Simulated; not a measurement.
How the width of the whole s-p valence band of zinc-blende AlAs moves with the method

No measured value is used here.

```json
[
 {"level (code)": "LDA", "value (eV)": "11.91", "cell (Å³/atom)": "22.68"},
 {"level (code)": "PBE", "value (eV)": "11.86", "cell (Å³/atom)": "22.68"},
 {"level (code)": "PBEsol", "value (eV)": "11.89", "cell (Å³/atom)": "22.68"},
 {"level (code)": "PBE-D3(BJ)", "value (eV)": "11.85", "cell (Å³/atom)": "22.72"},
 {"level (code)": "B3LYP (VWN-RPA form)", "value (eV)": "[?]", "cell (Å³/atom)": "22.68"}
]
```

Question: Fill in the missing entries.

Answer: 
- B3LYP (VWN-RPA form), value (eV): 12.89

Widths are read from band energies on the run's k points.  Values are at the measured cell; PBE-D3(BJ) at the level's own equilibrium cell. Cutoffs and k meshes differ between the levels. The program's density-functional and Hartree–Fock values are scalar-relativistic unless marked +SOC, with PAW data made under PBE.
